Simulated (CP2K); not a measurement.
# One shape, several levels: C3H3N (Z-propargylimine)

Wanted: a comparison of 5 runs (AM1, DFTB2, GFN2-xTB, PM3, GFN1-xTB) of C3H3N (Z-propargylimine). 

Program for the calculation: CP2K 2026.2.

3 further runs of the same task are left out: 3 that didn't finish.

**1. The molecule**

C3H3N: 7 atoms, total charge 0, spin state singlet. SMILES: `[H]/N=C\C#C`. The C3–H6 distance was set to 2.402 Å, away from the relaxed value. At this shape a bond of the SMILES string is far longer than usual.

Bond lengths: N2–C3 1.269 Å, C3–C4 1.430 Å, C4–C5 1.202 Å, H1–N2 1.021 Å, C5–H7 1.065 Å. Angles: N2–C3–C4 126.0°, C3–C4–C5 179.5°, H1–N2–C3 110.5°, C4–C5–H7 179.6°.

**2. The energy at AM1 (run 1)**

Input file run.inp:

```
&GLOBAL
 PROJECT_NAME run
 RUN_TYPE ENERGY
 PRINT_LEVEL MEDIUM
&END GLOBAL
&FORCE_EVAL
 METHOD QS
 &DFT
  CHARGE 0
  MULTIPLICITY 1
  &QS
   METHOD AM1
   EPS_DEFAULT 1.0E-10
   &SE
    &COULOMB
     CUTOFF [angstrom] 50
     RC_RANGE [angstrom] 0
    &END COULOMB
    &EXCHANGE
     CUTOFF [angstrom] 50
     RC_RANGE [angstrom] 0
    &END EXCHANGE
   &END SE
  &END QS
  &POISSON
   PERIODIC NONE
   POISSON_SOLVER ANALYTIC
  &END POISSON
  &SCF
   SCF_GUESS ATOMIC
   EPS_SCF 1.0E-06
   MAX_SCF 80
   ADDED_MOS 8
   &DIAGONALIZATION
    ALGORITHM STANDARD
   &END DIAGONALIZATION
   &MIXING
    METHOD DIRECT_P_MIXING
    ALPHA 0.4
   &END MIXING
  &END SCF
  &PRINT
   &MOMENTS
    PERIODIC F
    REFERENCE COM
    MAX_MOMENT 1
   &END MOMENTS
   &MO ON
    ENERGIES T
    OCCUPATION_NUMBERS T
    NDIGITS 6
    &EACH
     QS_SCF 0
    &END EACH
    ADD_LAST NUMERIC
   &END MO
   &HIRSHFELD OFF
   &END HIRSHFELD
  &END PRINT
 &END DFT
 &SUBSYS
  &CELL
   ABC [angstrom] 12.9 13.4 14.3
   PERIODIC NONE
  &END CELL
  &COORD
   H     -0.588291    -2.716484    -0.551628
   N     -0.059401    -2.209734     0.160032
   C     -0.110861    -0.960154    -0.054138
   C     -0.801921    -0.318574    -1.129438
   C     -1.379641     0.230066    -2.029768
   H      1.046470     0.497080     1.464630
   H     -1.893971     0.708676    -2.830188
  &END COORD
  &TOPOLOGY
   &CENTER_COORDINATES
   &END CENTER_COORDINATES
  &END TOPOLOGY
 &END SUBSYS
&END FORCE_EVAL
```

Launch:

```sh
$ OMP_NUM_THREADS=1 cp2k.psmp run.inp > run.out
```

What it wrote:

```text
CP2K| version string:                                       CP2K version 2026.2
[...]
 GLOBAL| Method name                                                        CP2K
[...]
 GLOBAL| Run type                                                         ENERGY
[...]
                             - Atoms:                                          7
[...]
                             - Spherical basis functions:                     19
[...]
 Number of electrons:                                                         20
[...]
     1 P_Mix/Diag. 0.40E+00    0.0     0.75292673       -17.1665336135 -1.72E+01
[...]
    17 DIIS/Diag.  0.22E-06    0.0     0.00000041       -22.9280672326 -4.60E-12
  *** SCF run converged in    17 steps ***
  Core-core repulsion energy [eV]:                           1019.72041405502011
  Core Hamiltonian energy [eV]:                              -983.40689146912143
  Two-electron integral energy [eV]:                        -1320.43592228347711
  Electronic energy [eV]:                                   -1643.62485261085976
  Total energy [eV]:                                         -623.90443855583987
  Atomic reference energy [eV]:                               632.95409209004617
  Heat of formation [kcal/mol]:                               208.68998472214719
[...]
 SE_DIPOLE| Moment [Debye]          0.37808427      -2.03596492       0.77596718
 SE_DIPOLE| Derivative [a.u.]       0.00000000       0.00000000       0.00000000
 ENERGY| Total FORCE_EVAL ( QS ) energy [hartree]            -22.928067232623182
[...]
```

Run time: 0.26 s. Hardware: 1 thread of Arm Neoverse V1, shared host.

**3. A single-point energy at DFTB2 (run 2)**

Input file molecule.xyz:

```xyz
7

H     -0.588291    -2.716484    -0.551628
N     -0.059401    -2.209734     0.160032
C     -0.110861    -0.960154    -0.054138
C     -0.801921    -0.318574    -1.129438
C     -1.379641     0.230066    -2.029768
H      1.046470     0.497080     1.464630
H     -1.893971     0.708676    -2.830188
```

Input file calc.inp:

```
&FORCE_EVAL
 METHOD Quickstep
 &DFT
  &QS
   METHOD DFTB
   EPS_DEFAULT 1.0E-10
   &DFTB
    SELF_CONSISTENT T
    &PARAMETER
     PARAM_FILE_PATH DFTB/scc
     PARAM_FILE_NAME scc_parameter
     UFF_FORCE_FIELD uff_table
    &END PARAMETER
   &END DFTB
  &END QS
  &POISSON
   PERIODIC NONE
   POISSON_SOLVER ANALYTIC
  &END POISSON
  ! self-consistent field
  &SCF
   SCF_GUESS ATOMIC
   EPS_SCF 1.0E-06
   MAX_SCF 40
   &OT
    MINIMIZER DIIS
    PRECONDITIONER FULL_ALL
   &END OT
   &OUTER_SCF
    EPS_SCF 1.0E-06
    MAX_SCF 5
   &END OUTER_SCF
  &END SCF
  ! extra output
  &PRINT
   &MOMENTS
    PERIODIC F
    REFERENCE COM
    MAX_MOMENT 1
   &END MOMENTS
   &MO_CUBES
    NLUMO 3
    NHOMO -1
    WRITE_CUBE F
   &END MO_CUBES
   &HIRSHFELD OFF
   &END HIRSHFELD
  &END PRINT
 &END DFT
 &SUBSYS
  ! box in angstrom
  &CELL
   ABC 12.9 13.4 14.3
   PERIODIC NONE
  &END CELL
  &TOPOLOGY
   COORD_FILE_NAME molecule.xyz
   COORD_FILE_FORMAT XYZ
   &CENTER_COORDINATES
   &END CENTER_COORDINATES
  &END TOPOLOGY
 &END SUBSYS
&END FORCE_EVAL
&GLOBAL
 PROJECT_NAME calc
 RUN_TYPE ENERGY
 PRINT_LEVEL MEDIUM
&END GLOBAL
```

Launch:

```sh
$ OMP_NUM_THREADS=1 cp2k.psmp -i calc.inp -o calc.out
```

What it wrote:

```text
CP2K| version string:                                       CP2K version 2026.2
[...]
 GLOBAL| Method name                                                        CP2K
[...]
 GLOBAL| Run type                                                         ENERGY
[...]
                             - Atoms:                                          7
[...]
                             - Spherical basis functions:                     19
[...]
 Number of electrons:                                                         20
[...]
     1 OT DIIS     0.15E+00    0.0     0.40142108        -5.7742418242 -5.77E+00
[...]
     5 OT DIIS     0.15E+00    0.0     0.00000002        -8.3878241012 -5.67E-11
  *** SCF run converged in     5 steps ***
[...]
 TB_DIPOLE| Moment [Debye]         -1.61415181      -0.64589130      -2.27261328
 TB_DIPOLE| Derivative [a.u.]       0.00000000       0.00000000       0.00000000
 *** WARNING in qs_scf_post_tb.F:608 :: Printing of MO cube files not ***
 *** implemented for TB methods.                                      ***
 ENERGY| Total FORCE_EVAL ( QS ) energy [hartree]             -8.387824101225325
[...]
```

Wall time 0.62 s (1 thread of Arm Neoverse V1, shared host).

Runs 3 to 4 aren't shown in full; the table further down has their settings and results.

**4. The energy at GFN1-xTB (run 5)**

Input file calc.inp:

```
&GLOBAL
    PROJECT_NAME calc
    RUN_TYPE ENERGY
    PRINT_LEVEL MEDIUM
&END GLOBAL

&FORCE_EVAL
    METHOD QS
    &DFT
        &QS
            METHOD XTB
            EPS_DEFAULT 1.0E-10
            &XTB
                GFN_TYPE 1
                CHECK_ATOMIC_CHARGES F
            &END XTB
        &END QS
        ! isolated system
        &POISSON
            PERIODIC NONE
            POISSON_SOLVER ANALYTIC
        &END POISSON
        ! self-consistent field
        &SCF
            SCF_GUESS ATOMIC
            EPS_SCF 1.0E-06
            MAX_SCF 30
            &OT
                MINIMIZER DIIS
                PRECONDITIONER FULL_ALL
            &END OT
            &OUTER_SCF
                EPS_SCF 1.0E-06
                MAX_SCF 5
            &END OUTER_SCF
        &END SCF
        &PRINT
            &MOMENTS
                PERIODIC F
                REFERENCE COM
                MAX_MOMENT 1
            &END MOMENTS
            &MO_CUBES
                NLUMO 3
                NHOMO -1
                WRITE_CUBE F
            &END MO_CUBES
            &HIRSHFELD OFF
            &END HIRSHFELD
        &END PRINT
    &END DFT
    &SUBSYS
        ! box in angstrom
        &CELL
            ABC 14.9 15.4 16.3
            PERIODIC NONE
        &END CELL
        &COORD
            UNIT bohr
            H     -1.1117089    -5.1334108    -1.0424258
            N     -0.1122516    -4.1757921     0.3024167
            C     -0.2094969    -1.8144281    -0.1023060
            C     -1.5154111    -0.6020176    -2.1343285
            C     -2.6071436     0.4347617    -3.8357056
            H      1.9775417     0.9393451     2.7677496
            H     -3.5790865     1.3392036    -5.3482802
        &END COORD
        &TOPOLOGY
            &CENTER_COORDINATES
            &END CENTER_COORDINATES
        &END TOPOLOGY
    &END SUBSYS
&END FORCE_EVAL
```

Launch:

```sh
$ OMP_NUM_THREADS=1 cp2k.psmp calc.inp > calc.out
```

What it wrote:

```text
CP2K| version string:                                       CP2K version 2026.2
[...]
 GLOBAL| Method name                                                        CP2K
[...]
 GLOBAL| Run type                                                         ENERGY
[...]
                             - Atoms:                                          7
[...]
                             - Spherical basis functions:                     22
[...]
 Number of electrons:                                                         20
[...]
     1 OT DIIS     0.15E+00    0.0     0.21897197       -10.7088936645 -1.07E+01
[...]
    25 OT DIIS     0.15E+00    0.0     0.00000095       -10.8764498452 -9.63E-11
  *** SCF run converged in    25 steps ***
[...]
 TB_DIPOLE| Moment [Debye]         -1.13411152       0.09133684      -1.65753882
 TB_DIPOLE| Derivative [a.u.]       0.00000000       0.00000000       0.00000000
[...]
 ENERGY| Total FORCE_EVAL ( QS ) energy [hartree]            -10.876449845196936
[...]
```

Run time: 0.52 s. Hardware: 1 thread of Arm Neoverse V1, shared host.

**5. Overview of the runs**

| run | level | iteration cap | solver | energy (Eh) | dipole moment (D) | HOMO energy (eV) | LUMO energy (eV) | wall time |
| --- | --- | --- | --- | --- | --- | --- | --- | --- |
| 1 | AM1 | 80 | DIAG | -22.928067 | 2.21 | -8.85 | -2.02 | 0.26 s |
| 2 | DFTB2 | 40 | OT | -8.387824 | 2.86 | – | – | 0.62 s |
| 3 | GFN2-xTB | 150 | DIAG | -10.601521 | 2.54 | -10.33 | -9.07 | 0.28 s |
| 4 | PM3 | 150 | DIAG | -20.415972 | 2.07 | -9.00 | -1.95 | 0.28 s |
| 5 | GFN1-xTB | 30 | OT | -10.876450 | 2.01 | -11.04 | – | 0.52 s |

**6. Results**

| quantity | value |
| --- | --- |
| run 5: total energy | -10.87645 Eh |
| run 5: dipole moment (from atomic charges alone) | 2.01 D |
| run 5: HOMO energy | -11.04 eV |
| run 5: dispersion energy | -4.80 kJ/mol |

In words: The dipole moment (its size) runs from 2.01 D (GFN1-xTB) to 2.86 D (DFTB2). Some of these are taken from atomic charges alone. Over runs 1, 3, 4 the HOMO–LUMO gap runs from 1.26 eV (GFN2-xTB) to 7.05 eV (PM3). In runs 1, 2, 3, 4, 5 a closed-shell determinant meets a far-stretched bond, which it describes badly. Force-field and semi-empirical energies have zeros of their own, so their totals don't compare. All runs together took 2 s, the longest 0.62 s.
